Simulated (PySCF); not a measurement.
# C4H7F: the cost of one run

Computed with PySCF 2.14.0. Level: levels as typed in each script, gas phase, geometry from GFN2-xTB.

1 further run of the same task is left out (it didn't finish).

### Step 1. Where the work starts

12 atoms, charge 0, spin multiplicity 1.

Bond lengths: F1–C2 1.378 Å, C2–C3 1.504 Å, C2–H6 1.095 Å, C2–H7 1.096 Å, C3–C4 1.499 Å, C3–C5 1.500 Å, C3–H8 1.083 Å, C4–C5 1.497 Å, C4–H9 1.079 Å, C4–H10 1.080 Å, C5–H11 1.079 Å, C5–H12 1.079 Å. Angles: F1–C2–C3 110.6°, F1–C2–H6 106.6°, F1–C2–H7 106.2°, C3–C2–H6 111.5°, C3–C2–H7 111.7°, H6–C2–H7 110.0°, C2–C3–C4 119.0°, C2–C3–C5 119.6°, C2–C3–H8 113.2°, C4–C3–C5 59.9°, C4–C3–H8 117.8°, C5–C3–H8 117.5°, C3–C4–C5 60.1°, C3–C4–H9 118.2°, C3–C4–H10 117.9°, C5–C4–H9 118.6°, C5–C4–H10 118.3°, H9–C4–H10 113.7° and more.

Geometry (Å):

```xyz
12
C4H7F
F    -1.9844   -0.3534    0.0530
C    -0.9613    0.5323   -0.2081
C     0.3029    0.1010    0.4838
C     1.6222    0.5628   -0.0581
C     1.2225   -0.8733   -0.1909
H    -0.8370    0.5537   -1.2956
H    -1.3049    1.5102    0.1494
H     0.1968    0.0257    1.5587
H     2.3997    0.8202    0.6441
H     1.6173    1.1794   -0.9441
H     0.9453   -1.2375   -1.1683
H     1.7246   -1.6080    0.4188
```

### Step 2. Removing and adding an electron (PBE/def2-svpd)

File input.py:

```python
import numpy as np
from pyscf import gto, scf, dft
from pyscf.scf import atom_ks, atom_hf
from scipy.linalg import block_diag

def solve(mol, dm0=None, hcore=None):
    mf = (dft.UKS if mol.spin else dft.RKS)(mol, xc='pbe')
    mf.grids.level = 3
    mf = mf.density_fit(auxbasis='def2-universal-jkfit')
    mf.conv_tol, mf.max_cycle = 1e-8, 80
    if hcore is not None:
        mf.get_hcore = lambda *args: hcore
    mf.kernel(dm0)
    if not mf.converged:
        mf = mf.newton().run(mf.mo_coeff, mf.mo_occ, max_cycle=30)
    assert mf.converged, 'SCF not converged'
    return mf

mol = gto.M(atom='''
F     -1.98438    -0.35336     0.05300
C     -0.96131     0.53227    -0.20808
C      0.30287     0.10100     0.48377
C      1.62216     0.56278    -0.05806
C      1.22253    -0.87328    -0.19094
H     -0.83699     0.55371    -1.29564
H     -1.30485     1.51016     0.14941
H      0.19685     0.02569     1.55873
H      2.39973     0.82021     0.64408
H      1.61727     1.17941    -0.94410
H      0.94528    -1.23750    -1.16829
H      1.72459    -1.60799     0.41875
''', basis='def2-svpd', charge=0, spin=0, verbose=4)
mf = solve(mol)
out = dict(e0=mf.e_tot, dm0=mf.make_rdm1(), c=mf.mo_coeff, occ=mf.mo_occ, eps=mf.mo_energy)
for name, dq, spin in [('cation', 1, 1), ('anion', -1, 1)]:
    ion = mol.copy().set(charge=mol.charge + dq, spin=spin).build()
    mi = solve(ion)
    if spin and dq > 0 and mol.nao < 130:
        c, _, stable, _ = mi.stability(return_status=True)
        if not stable:
            mi = solve(ion, mi.make_rdm1(c, mi.mo_occ))
    print(name, 'vertical energy change / eV', (mi.e_tot - mf.e_tot) * 27.211386)
    out.update({'e_' + name: mi.e_tot, 'dm_' + name: mi.make_rdm1(), 's2_' + name: mi.spin_square()[0], 'eps_' + name: mi.mo_energy, 'occ_' + name: mi.mo_occ})
# spherically averaged free atoms, for the promolecule
atm = atom_ks.get_atm_nrks(mol, xc='pbe')
pro = block_diag(*[(atm[a[0]][2] * atm[a[0]][3]) @ atm[a[0]][2].T for a in mol._atom])
np.savez('result.npz', pro=pro, **out)
```

Launch:

```
$ OMP_NUM_THREADS=1 python input.py
```

What time and memory should one allow on 1 thread of Arm Neoverse V2, shared host?

About 1.8 min, with a peak of 0.63 GiB.
